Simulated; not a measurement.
Job for the program: R-CCSD(T)/cc-pVDZ on C2H4 (SMILES C=C), a point of a bond scan (R = 1.083 Å).

Input:
```yaml
crystal:
  periodic: [false, false, false]
  atoms:
    - {symbol: C, position_ang: [-0.66203009, -0.00497945, -0.01848744]}
    - {symbol: C, position_ang: [0.66203009, 0.00497945, 0.01848744]}
    - {symbol: H, position_ang: [-1.23918624, 0.91176517, -0.00780313]}
    - {symbol: H, position_ang: [-1.22384631, -0.93029085, -0.06097800]}
    - {symbol: H, position_ang: [1.23918624, -0.91176517, 0.00780313]}
    - {symbol: H, position_ang: [1.22384631, 0.93029085, 0.06097800]}
basis:
  gaussian:
    orbitals: cc-pVDZ
    pivot_positions_ang: [[-0.66203009, -0.00497945, -0.01848744], [0.66203009, 0.00497945, 0.01848744], [-1.23918624, 0.91176517, -0.00780313], [-1.22384631, -0.93029085, -0.06097800], [1.23918624, -0.91176517, 0.00780313], [1.22384631, 0.93029085, 0.06097800]]
magnetization: {spin_polarized: false}
correlation: {method: ccsd_t, electrons: outside_noble_gas}
scf: {lower_state_search: off}
output: {orbitals: {seedname: ./end}}
```

The log:

```
WARN dft: RAYON_NUM_THREADS=2 ignored (pool sized by the plan → 2); use --threads N
Functional definition: HF
these checks for a lower state are left out or cut short: stability, starts, cluster_reference, orbital_swaps, neighbouring_geometries, increment
integrals: 0.01 GiB planned
513 factors; integrals over basis functions are off by at most 3.9e-4 eV
mean field: 0.07 GiB planned
mean field evaluation 1: about -2122.3810 eV, gradient 2.0e1 eV
mean field evaluation 2: about -2122.3808 eV, gradient 2.0e1 eV
mean field evaluation 4: about -2123.5705 eV, gradient 1.7e0 eV
mean field evaluation 8: about -2123.5805 eV, gradient 3.9e-5 eV
mean field -2123.58048594 eV, -78.0401434437 hartree, gradient 2.6e-6 eV, S^2 0.000000; 0 other end points of the search recorded, 0 dependent functions left out
2 core orbitals not correlated
reference -2123.58048594 eV, -78.0401434437 hartree; 6, 6 occupied and 40, 40 virtual orbitals, 513 factors
second order -7.46342121 eV of doubles, -0.00000000 eV of singles
coupled cluster: 0.09 GiB planned
cycle   1  -7.98965380 eV  change   -5.3e-1 eV  update   6.1e-2
cycle   2  -8.24657407 eV  change   -2.6e-1 eV  update   2.2e-2
cycle   3  -8.28261356 eV  change   -3.6e-2 eV  update   7.7e-3
cycle   4  -8.28390561 eV  change   -1.3e-3 eV  update   2.3e-3
cycle   5  -8.28397235 eV  change   -6.7e-5 eV  update   4.6e-4
cycle   6  -8.28399493 eV  change   -2.3e-5 eV  update   1.1e-4
cycle   7  -8.28401844 eV  change   -2.4e-5 eV  update   2.1e-5
cycle   8  -8.28401719 eV  change    1.2e-6 eV  update   5.0e-6
perturbative correction -0.26352286 eV, -0.0096842866 hartree
Total energy: -2132.12802599 eV, -78.3542597470 hartree
Checks for a lower state left out: stability, starts, cluster_reference, orbital_swaps, neighbouring_geometries, increment
```

Self-consistency was reached.

Cost: about 0.8 core-seconds (a rough figure).
